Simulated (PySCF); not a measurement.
**The electron affinity along the halogens**

Calculated with PySCF 2.14 from differences of total energies of unrestricted determinants, without spin-orbit coupling. Values in eV. The last column holds reference values (measured affinities from photodetachment; the arrow runs from anion to atom). Unmarked ones compare directly (S terms, centres of terms, or small fine structure); those marked * lie between the lowest fine-structure levels and include a spin-orbit shift.

```csv
element,configurations,PBE,PBE0,r2SCAN,MP2 (valence),SCS-MP2 (valence),SCS-MP2 (valence and next inner shell),reference
"F (def2-QZVPPD, non-relativistic)",[Ne] → [He] 2s2 2p5,3.669,3.240,3.308,3.655,3.474,3.478,3.401
"Cl (def2-QZVPPD, non-relativistic)",[Ar] → [Ne] 3s2 3p5,3.650,3.565,3.618,3.680,3.590,3.594,3.613 *
"Br (def2-QZVPPD, non-relativistic)",[Kr] → [Ar] 3d10 4s2 4p5,3.491,3.447,3.505,3.496,3.424,3.456,3.364 *
"I (def2-QZVPPD with the def2 core potential (28 electrons), ECP)",[Xe] → [Kr] 4d10 5s2 5p5,3.245,3.234,3.258,3.257,3.200,3.259,3.059 *
"At (def2-QZVPPD with the def2 core potential (60 electrons), ECP)",[Rn] → [Xe] 4f14 5d10 6s2 6p5,3.067,3.046,3.051,3.024,2.977,3.064,2.416 *
```

The highest occupied level of the anion is positive for F⁻ at PBE, r2SCAN; Cl⁻ at PBE, r2SCAN; Br⁻ at PBE, so there the basis helps to hold the electron.

"Valence" correlates the outer s and p shells and, in groups 3 to 12 and the f block, the outer d or f shell, open or full, or the next shell where the ion has no valence electron left; the wider scheme adds the next inner shell.
